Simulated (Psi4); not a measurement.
# C2F2 (SMILES FC#CF) at M06-L/cc-pVQZ (density fitting, sweep point 3)

What is the vertical ionisation energy of C2F2 at M06-L/cc-pVQZ (density fitting, sweep point 3)? 

The results are computed with Psi4 1.11.

## (1) The structure to begin with

C2F2 has 4 atoms, charge 0, and is taken as a singlet. SMILES: `FC#CF`. The coordinates come from a PBE0-D4/def2-TZVP relaxation.

Bond lengths: F1–C2 1.277 Å, C2–C3 1.184 Å, C3–F4 1.277 Å. Angles: F1–C2–C3 180.0°, C2–C3–F4 180.0°.

## (2) A single-point energy at M06-L/cc-pVQZ (density fitting, sweep point 3)

The input, calc.dat:

```
memory 1600 mb

molecule molecule1 {
  F     -0.136400     0.128000     1.852800
  C     -0.033700     0.030200     0.583200
  C      0.061400    -0.060400    -0.593400
  F      0.164100    -0.158200    -1.863000
  symmetry c1
}

set {
  basis                cc-pVQZ
  puream               true
  scf_type             df
  dft_radial_points    99
  dft_spherical_points 590
}

E, wfn = energy('m06-l', return_wfn=True)
```

The run is started by

```
$ psi4 -i calc.dat -o calc.out -n 1
```

calc.out:

```text
[...]
  Running in c1 symmetry.
[...]
  Nuclear repulsion =   95.510996951943397
[...]
  Multiplicity = 1
[...]
  Nalpha       = 15
  Nbeta        = 15
[...]
    Number of basis functions: 220
[...]
   @DF-RKS iter   1:  -275.66080557043165   -1.02302e-01   2.93011e-03 DIIS/ADIIS
[...]
   @DF-RKS iter   7:  -275.83725359412836   -2.04776e-07   4.37256e-07 DIIS
[...]
    Orbital Energies [Eh]
    ---------------------
    Doubly Occupied:
       1A    -24.575121     2A    -24.575121     3A    -10.136189
       4A    -10.133715     5A     -1.273475     6A     -1.272324
       7A     -0.740361     8A     -0.605211     9A     -0.571162
      10A     -0.481612    11A     -0.481612    12A     -0.459803
      13A     -0.459803    14A     -0.251362    15A     -0.251362
[...]
  @DF-RKS Final Energy:  -275.83725359412836
   => Energetics <=
    Nuclear Repulsion Energy =             95.5109969519433974
    One-Electron Energy =                -569.6463063702217369
    Two-Electron Energy =                 230.0353528113173809
    DFT Exchange-Correlation Energy =     -31.7372969871673867
    Empirical Dispersion Energy =           0.0000000000000000
    VV10 Nonlocal Energy =                  0.0000000000000000
    Total Energy =                       -275.8372535941283559
[...]
 Multipole Moments:
 ------------------------------------------------------------------------------------
     Multipole            Electronic (a.u.)      Nuclear  (a.u.)        Total (a.u.)
 ------------------------------------------------------------------------------------
 L = 1.  Multiply by 2.5417464519 to convert [e a0] to [Debye]
 Dipole X            :          0.0000000            0.0000000            0.0000000
 Dipole Y            :         -0.0000000            0.0000000           -0.0000000
 Dipole Z            :          0.0000000            0.0000000            0.0000000
 Magnitude           :                                                    0.0000000
[...]
```

Run time: 37 s. Hardware: 1 thread of AMD EPYC 7B13 (Zen 3), shared host; peak memory 1.3 GiB.

## (3) The doublet cation, same level

The input, calc.inp:

```
memory 1.6 GB

molecule geom {
  1 2
  F     -0.136400     0.128000     1.852800
  C     -0.033700     0.030200     0.583200
  C      0.061400    -0.060400    -0.593400
  F      0.164100    -0.158200    -1.863000
  symmetry c1
}

set globals {
  basis                cc-pVQZ
  reference            uks
  puream               true
  scf_type             df
  dft_radial_points    99
  dft_spherical_points 590
  maxiter              150
}

e_tot, wfn = energy("m06-l", return_wfn=True)
```

The run is started by

```
$ psi4 -n 1 calc.inp calc.out
```

calc.out:

```text
[...]
  Running in c1 symmetry.
[...]
  Nuclear repulsion =   95.510996951943397
[...]
  Multiplicity = 2
[...]
  Nalpha       = 15
  Nbeta        = 14
[...]
    Number of basis functions: 220
[...]
   @DF-UKS iter   1:  -275.31834525160565    2.40158e-01   2.40708e-03 ADIIS/DIIS
[...]
   @DF-UKS iter   8:  -275.43839656310359   -3.49630e-07   5.02853e-07 DIIS
[...]
   @S^2 Observed:                7.524587423E-01
[...]
    Orbital Energies [Eh]
    ---------------------
    Alpha Occupied:
       1A    -24.898387     2A    -24.898387     3A    -10.515487
       4A    -10.512980     5A     -1.582552     6A     -1.581074
       7A     -1.118946     8A     -0.910049     9A     -0.883466
      10A     -0.804527    11A     -0.786326    12A     -0.769167
      13A     -0.755383    14A     -0.610402    15A     -0.583861
    Alpha Virtual:
      16A     -0.304586    17A     -0.282139    18A     -0.255221
      19A     -0.210826    20A     -0.029944    21A     -0.020117
      22A     -0.009939    23A     -0.000303    24A      0.050279
      25A      0.057537    26A      0.070651    27A      0.119435
[...]
  @DF-UKS Final Energy:  -275.43839656310359
   => Energetics <=
    Nuclear Repulsion Energy =             95.5109969519433974
    One-Electron Energy =                -559.9837373241737168
    Two-Electron Energy =                 220.3826370636450349
    DFT Exchange-Correlation Energy =     -31.3482932545183104
    Empirical Dispersion Energy =           0.0000000000000000
    VV10 Nonlocal Energy =                  0.0000000000000000
    Total Energy =                       -275.4383965631035949
[...]
 Multipole Moments:
 ------------------------------------------------------------------------------------
     Multipole            Electronic (a.u.)      Nuclear  (a.u.)        Total (a.u.)
 ------------------------------------------------------------------------------------
 L = 1.  Multiply by 2.5417464519 to convert [e a0] to [Debye]
 Dipole X            :         -0.0000000            0.0000000           -0.0000000
 Dipole Y            :         -0.0000000            0.0000000           -0.0000000
 Dipole Z            :          0.0000000            0.0000000            0.0000000
 Magnitude           :                                                    0.0000000
[...]
```

Wall time 71 s (1 thread of AMD EPYC 7B13 (Zen 3), shared host); peak memory 1.3 GiB.

## (4) Results

Level: M06-L/cc-pVQZ (density fitting, sweep point 3).

| quantity | value |
| --- | --- |
| singlet C2F2: total energy | -275.83725 Eh |
| singlet C2F2: dipole moment | 0.00 D |
| singlet C2F2: HOMO energy | -6.84 eV |
| singlet C2F2: LUMO energy | 0.35 eV |
| singlet C2F2: HOMO–LUMO gap | 7.19 eV |
| doublet cation: total energy | -275.43840 Eh |
| doublet cation: HOMO energy (highest over α and β) | -15.53 eV |
| doublet cation: LUMO energy (lowest over α and β) | -14.65 eV |
| doublet cation: ⟨S²⟩ | 0.752 |
| vertical ionisation energy (to the doublet cation) | 10.853 eV |

In words: The vertical ionisation energy comes to 10.85 eV (250 kcal/mol). The negative HOMO energy of the first species, 6.84 eV, lies 4.01 eV below that difference.
